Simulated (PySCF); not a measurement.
PySCF input:

```python
from pyscf import gto, scf, dft

mol = gto.M(
    atom='''
    S    -0.00000000   -0.00000000   -0.07935692
    H     0.00000000    0.00000000    1.26971067
    ''',
    basis='def2-tzvpd',
    charge=-1,
    spin=0,
    verbose=4,
)

mf = dft.RKS(mol, xc='m06l').density_fit(auxbasis='def2-universal-jkfit')
mf.grids.level = 4
mf.conv_tol = 1e-9
mf.max_cycle = 100
mf.max_memory = 1500
mf.kernel()
if not mf.converged:
    mf = mf.newton()
    mf.kernel(mf.make_rdm1())
mf.analyze()
```

Problem. Which total energy does the run end on?

Solution. -398.82685 Eh (M06-L/def2-TZVPD).
